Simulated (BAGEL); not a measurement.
**CHF2 (difluoromethyl radical) at UHF/3-21G (density fitting with qzvpp-jkfit)**

Aim: the vertical doublet–quartet gap of CHF2 (difluoromethyl radical) at UHF/3-21G (density fitting with qzvpp-jkfit), from 2 runs. 

Program for the calculation: BAGEL 1.2.2.

2 further runs of the same task are left out: 2 set aside as unsound or not needed. Runs told in other sessions of the task aren't counted.

## 1. Starting point

The species is CHF2 (4 atoms), meant as a doublet with charge 0. As SMILES, `F[CH]F`. Geometry: relaxed at PBE0-D4/def2-TZVP.

Bond lengths: F1–C2 1.321 Å, C2–F3 1.321 Å, C2–H4 1.090 Å. Angles: F1–C2–F3 111.3°, F1–C2–H4 114.3°, F3–C2–H4 114.3°.

## 2. A single-point energy at UHF/3-21G (density fitting with qzvpp-jkfit)

File input.json:

```json
{ "bagel" : [

{
  "title" : "molecule",
  "basis" : "3-21g",
  "df_basis" : "qzvpp-jkfit",
  "angstrom" : "true",
  "geometry" : [
    { "atom" : "F", "xyz" : [   -1.208200,    0.264600,   -0.141700 ] },
    { "atom" : "C", "xyz" : [    0.038600,    0.063400,    0.244400 ] },
    { "atom" : "F", "xyz" : [    0.433100,   -1.166800,   -0.029600 ] },
    { "atom" : "H", "xyz" : [    0.736500,    0.838700,   -0.073100 ] }
  ]
},
{ "title" : "uhf", "nopen" : 1 },
{ "title" : "print", "file" : "orbitals.molden", "orbitals" : "true" }

]}
```

On the command line:

```console
BAGEL_NUM_THREADS=1 BAGEL input.json > input.out
```

Standard output:

```text
* using 1 threads per process

  ===============================================================
  ===============================================================

  *** Geometry ***

  { "atom" : "F", "xyz" : [     -2.283167,      0.500022,     -0.267774 ] },
  { "atom" : "C", "xyz" : [      0.072943,      0.119809,      0.461849 ] },
  { "atom" : "F", "xyz" : [      0.818440,     -2.204932,     -0.055936 ] },
  { "atom" : "H", "xyz" : [      1.391783,      1.584913,     -0.138139 ] },

  Number of auxiliary basis functions:      247

  Since a DF basis is specified, we compute 2- and 3-index integrals:
    o Being stored without compression. Storage requirement is 0.002 GB

  Number of basis functions:       29
  Number of electrons      :       25

    * METHOD: MOLECULE                             0.04

  *** Open-shell HF ***

  === Nuclear Repulsion ===
    70.5382683339

      * DIIS with orbital gradients will be used.

  === UHF iteration (3-21g) ===
      0       -235.86547156          0.07821970           0.01
      1       -235.94616042          0.04568647           0.01
      2       -235.96770020          0.02570254           0.01
      3       -235.97668143          0.00232115           0.01
      4       -235.97724994          0.00052373           0.01
      5       -235.97731355          0.00019568           0.01
      6       -235.97733491          0.00003673           0.01
      7       -235.97733737          0.00001651           0.01
      8       -235.97733817          0.00000617           0.01
      9       -235.97733825          0.00000381           0.01
     10       -235.97733828          0.00000081           0.01
     11       -235.97733828          0.00000030           0.01
     12       -235.97733828          0.00000011           0.01
     13       -235.97733828          0.00000003           0.01
     14       -235.97733828          0.00000001           0.01
     15       -235.97733828          0.00000001           0.01
    * SCF iteration converged.

    * S^2 (UHF) is 0.7547

    * Permanent dipole moment:
           (   -0.477042,    -0.553979,    -0.088737) a.u.

    * METHOD: UHF                                  0.14

    * METHOD: PRINT                                0.00

  ===============================================================
```

Wall time 0.3 s (1 thread of Arm Neoverse V1, shared host).

## 3. The quartet, same level

File hf.json:

```json
{ "bagel" : [

{
  "title" : "molecule",
  "basis" : "3-21g",
  "df_basis" : "qzvpp-jkfit",
  "angstrom" : true,
  "geometry" : [
    { "atom" : "F", "xyz" : [   -1.208200,    0.264600,   -0.141700 ] },
    { "atom" : "C", "xyz" : [    0.038600,    0.063400,    0.244400 ] },
    { "atom" : "F", "xyz" : [    0.433100,   -1.166800,   -0.029600 ] },
    { "atom" : "H", "xyz" : [    0.736500,    0.838700,   -0.073100 ] }
  ]
},
{
  "title" : "uhf",
  "charge" : 0,
  "nopen" : 3
},
{
  "title" : "print",
  "file" : "orbitals.molden",
  "orbitals" : true
}

]}
```

On the command line:

```console
BAGEL_NUM_THREADS=1 BAGEL hf.json > hf.out
```

Standard output:

```text
* using 1 threads per process

  ===============================================================
  ===============================================================

  *** Geometry ***

  { "atom" : "F", "xyz" : [     -2.283167,      0.500022,     -0.267774 ] },
  { "atom" : "C", "xyz" : [      0.072943,      0.119809,      0.461849 ] },
  { "atom" : "F", "xyz" : [      0.818440,     -2.204932,     -0.055936 ] },
  { "atom" : "H", "xyz" : [      1.391783,      1.584913,     -0.138139 ] },

  Number of auxiliary basis functions:      247

  Since a DF basis is specified, we compute 2- and 3-index integrals:
    o Being stored without compression. Storage requirement is 0.002 GB

  Number of basis functions:       29
  Number of electrons      :       25

    * METHOD: MOLECULE                             0.04

  *** Open-shell HF ***

  === Nuclear Repulsion ===
    70.5382683339

      * DIIS with orbital gradients will be used.

  === UHF iteration (3-21g) ===
      0       -235.39127430          0.05682257           0.01
      1       -235.45515277          0.04055458           0.01
      2       -235.47789978          0.02547016           0.01
      3       -235.49114070          0.00478624           0.01
      4       -235.49768654          0.00409019           0.01
      5       -235.50610526          0.00257173           0.01
      6       -235.50869508          0.00111004           0.01
      7       -235.50890471          0.00070001           0.01
      8       -235.50902323          0.00040813           0.01
      9       -235.50904706          0.00015609           0.01
     10       -235.50905095          0.00007040           0.01
     11       -235.50905200          0.00003010           0.01
     12       -235.50905215          0.00001034           0.01
     13       -235.50905217          0.00000348           0.01
     14       -235.50905217          0.00000188           0.01
     15       -235.50905217          0.00000117           0.01
     16       -235.50905217          0.00000064           0.01
     17       -235.50905217          0.00000038           0.01
     18       -235.50905217          0.00000020           0.01
     19       -235.50905217          0.00000009           0.01
     20       -235.50905217          0.00000004           0.01
     21       -235.50905217          0.00000002           0.01
     22       -235.50905217          0.00000001           0.01
     23       -235.50905217          0.00000001           0.01
    * SCF iteration converged.

    * S^2 (UHF) is 3.7608

    * Permanent dipole moment:
           (    0.337567,     0.358470,    -0.364522) a.u.

    * METHOD: UHF                                  0.20

    * METHOD: PRINT                                0.00

  ===============================================================
```

It took 0.36 s on 1 thread of Arm Neoverse V1, shared host.

## 4. Results

At UHF/3-21G (density fitting with qzvpp-jkfit):

| quantity | value |
| --- | --- |
| doublet: total energy | -235.97734 Eh |
| doublet: dipole moment | 1.87 D |
| doublet: ⟨S²⟩ | 0.755 |
| quartet: total energy | -235.50905 Eh |
| quartet: dipole moment | 1.56 D |
| quartet: ⟨S²⟩ | 3.761 |
| vertical energy of the quartet above the doublet | 12.743 eV |

In words: At this shape the quartet lies 12.74 eV (1229 kJ/mol) above the doublet.
